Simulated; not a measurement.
The same path of CH$_{5}$B (7 atoms, charge 0, multiplicity 1) was run 3 times with different band settings. Lost on the way: B1–C2, B1–H6. Made: C2–H6.

Computed with RKS PBE0/6-31G*.

Relaxed end points:

```xyz
7
Properties=species:S:1:pos:R:3
B 0.442 -0.012 0.041
C 0.810 -0.063 1.553
H -0.003 -0.378 2.216
H 1.723 -0.619 1.787
H 1.023 0.990 1.817
H 1.293 -0.091 -0.804
H -0.690 0.173 -0.315
```

```xyz
7
Properties=species:S:1:pos:R:3
B -0.145 -0.011 -1.236
C 1.171 -0.046 1.614
H 0.196 -0.440 1.912
H 1.962 -0.632 2.088
H 1.254 1.001 1.917
H 1.296 -0.120 0.522
H -1.135 0.248 -0.521
```

Common settings: movable images 5; climbing image yes; spring 5.0 eV/Å²; optimiser quadratic models (default); start path through a guess of the saddle point; iteration limit 60; end points relaxed.

| run | force threshold |
| --- | --- |
| 1 | 0.05 eV/Å |
| 2 | 0.5 eV/Å |
| 3 | 0.5 eV/Å |

Problem. What does each run give, and how far can it be trusted?

Solution. Run 1: converged after 16 iterations, highest image 4.332 eV above the first end. Neighbouring images differ by up to 2.3 eV, so the band resolves the path poorly. A vibrational analysis at the climbing image gives one clearly imaginary mode, 995i cm⁻¹: a first-order saddle point.
Run 2: converged after 8 iterations, highest image 4.349 eV above the first end. The threshold of 0.5 eV/Å is loose, so the images may lie well off the minimum-energy path. Neighbouring images differ by up to 2.3 eV, so the band resolves the path poorly. The order of the point at the top wasn't checked.
Run 3: converged after 8 iterations, highest image 4.349 eV above the first end. The threshold of 0.5 eV/Å is loose, so the images may lie well off the minimum-energy path. Neighbouring images differ by up to 2.3 eV, so the band resolves the path poorly. The order of the point at the top wasn't checked.
The orbitals stay closed-shell, which can raise the energy where a bond breaks towards radicals; this wasn't checked here.

Wall times: PBE0/6-31G* relaxation (2 runs, 7 atoms), 9.4 to 10 s each; PBE0/6-31G* vibrational analysis, 25 s; PBE0/6-31G* path search (3 runs, 7 atoms), 36 to 67 s each. They ran on one thread of Arm Neoverse V1. Launch command: `dft run input.yaml --threads 1 --pin off --max-ram 2048MiB --backend cpu --events-out ev --progress --plain --runs-dir out`. This isn't a like-for-like benchmark. The hosts were shared, so the times are rough. The program was a development build.
